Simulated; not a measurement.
Reaction: C3H4 (SMILES C#CC) → C2H (SMILES [C]#C, doublet) + CH3 (SMILES [CH3], doublet) (the C-C bond breaks)
Each species at its own B3LYP-D3(BJ)/def2-TZVP minimum.

Total energies in hartree. Open shells are spin-unrestricted; no spin-orbit coupling. Correlated methods leave the cores frozen. No relativity. The UHF reference of C2H ([C]#C, doublet) is spin-contaminated (<S^2> up to 0.36 over the pure value in the sets run).

```csv
species,HF/cc-pVTZ,CCSD(T)/cc-pVTZ,HF/cc-pVQZ,CCSD(T)/cc-pVQZ,CCSD(T)/cc-pVDZ,CCSDT(Q)/cc-pVDZ
1: C3H4 (SMILES C#CC),-115.90848,-116.43512,-115.91599,-116.46867,-116.31489,-116.31674
"2: C2H (SMILES [C]#C, doublet)",-76.17745,-76.46716,-76.18236,-76.48720,-76.39801,-76.40053
"3: CH3 (SMILES [CH3], doublet)",-39.57748,-39.76098,-39.58026,-39.77245,-39.71583,-39.71634
```

Problem. Work out the bond dissociation energy (0 K, harmonic B3LYP-D3(BJ) zero-point energies) in kJ/mol: take Hartree-Fock from cc-pVQZ, extrapolate the CCSD(T) correlation energy as X^-3 (X = 3, 4), and add CCSDT(Q) - CCSD(T) in cc-pVDZ. The further terms named in the bracket sum to -0.01173 hartree. 1 hartree = 2625.5 kJ/mol.

Solution. 
Species 1: correlation (64·(-0.55268) - 27·(-0.52664))/37 = -0.57168; step -0.00185; E1 = -115.91599 + (-0.57168) + (-0.00185) = -116.48952
Species 2: correlation (64·(-0.30484) - 27·(-0.28971))/37 = -0.31588; step -0.00252; E2 = -76.18236 + (-0.31588) + (-0.00252) = -76.50076
Species 3: correlation (64·(-0.19219) - 27·(-0.18350))/37 = -0.19853; step -0.00051; E3 = -39.58026 + (-0.19853) + (-0.00051) = -39.77930
-1·E1 +1·E2 +1·E3 -0.01173 = 0.19773 hartree = 519.2 kJ/mol.
